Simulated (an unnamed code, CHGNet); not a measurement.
**Volume per atom of 1T (CdI2-type) PtSe2 at several levels of theory**

No measured value is used here.

| level (code) | value (Å³/atom) |
|---|---|
| CHGNet-r²SCAN (CHGNet) | 21.12 |
| LDA (unnamed code) | [?] |
| PBE (unnamed code) | [?] |
| PBE+SOC (unnamed code) | 26.34 |
| PBE-D4 (unnamed code) | 19.82 |
| r²SCAN (unnamed code) | 23.26 |
| r²SCAN-D4 (unnamed code) | [?] |
| r²SCAN+rVV10 (unnamed code) | 21.14 |
| HSE06 (unnamed code) | 26.08 |

### Question
Some entries are withheld; supply them.

### Answer

- LDA (unnamed code), value (Å³/atom): 19.24
- PBE (unnamed code), value (Å³/atom): 26.44
- r²SCAN-D4 (unnamed code), value (Å³/atom): 21.54

Density-functional levels without +SOC have no spin–orbit coupling. LDA, PBE, PBE+SOC, r²SCAN, HSE06: the cell comes from a level without a dispersion term, which matters for the spacing of layers, chains or molecules. Under PBE the energy is nearly flat in the volume: the fit gives 26.44 Å³/atom and the relaxed cell 26.31, so the small difference between PBE and PBE+SOC isn't resolved. Cutoffs and k meshes differ between the levels. The unnamed code's density-functional and Hartree–Fock values are scalar-relativistic unless marked +SOC, with PAW data made under PBE.

Machine-learned potentials (CHGNet-r²SCAN) are trained on DFT data, which may include these solids.
